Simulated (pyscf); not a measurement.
5 gas-phase steps of one pattern: four-centre exchange on the singlet surface, As–Si + H–H or Ge–P + H–H or H–H + P–Si broken and As–H + H–Si or Ge–H + H–P or H–P + H–Si formed. PySCF, gas phase, ωB97X-D3(BJ)/def2-SVP geometries. Electronic energies in kcal/mol, from the separated reactants; ΔE‡ at ωB97M-D3(BJ)/def2-TZVP, beside the barrier at PBE/def2-TZVP on the same structures. Rows were drawn at random from the steps of this pattern with a verified saddle, stable references and no exit in the data more than 5 kcal/mol lower.

```csv
row,step,ΔE‡(PBE),ΔE‡
1,H₃Si–PH₂ + H₂ → PH₃ + SiH₄,60.3,69.2
2,H₂P–GeH₃ + H₂ -> PH₃ + GeH₄,52.8,?
3,H₃Si–AsH₂ + H₂ → AsH₃ + SiH₄,57.8,65.8
4,H₂B–PH–SiH₃ + H₂ → H₂B–PH₂ + SiH₄,54.6,62.3
5,H₃Si–AsH–SiH₃ + H₂ → H₃Si–AsH₂ + SiH₄,56.2,64.0
```

Q: From a straight line through the complete rows, estimate the missing barrier and say how far the line can be trusted.

A: Over the 4 complete rows the means are +57.2 (ΔE‡(PBE)) and 65.3 (ΔE‡); least squares gives b = 1.21 and a = -3.9 kcal/mol, with residuals of 0.2 kcal/mol (root mean square; largest 0.2, row 3). For row 2: -3.9 + 1.21 × (+52.8) = 60.0 kcal/mol, an extrapolation. The computed barrier is 63.2 kcal/mol, 3.2 over the line. The line follows the four rows it was fitted to closely, but all of them break a bond to Si. For the Ge–P bond it misses by far more than its residuals, so a close fit to four rows doesn't vouch for a row outside their range and with another element. Each barrier is that of the saddle found. Elements up to Kr have no core potential and no relativistic terms here.
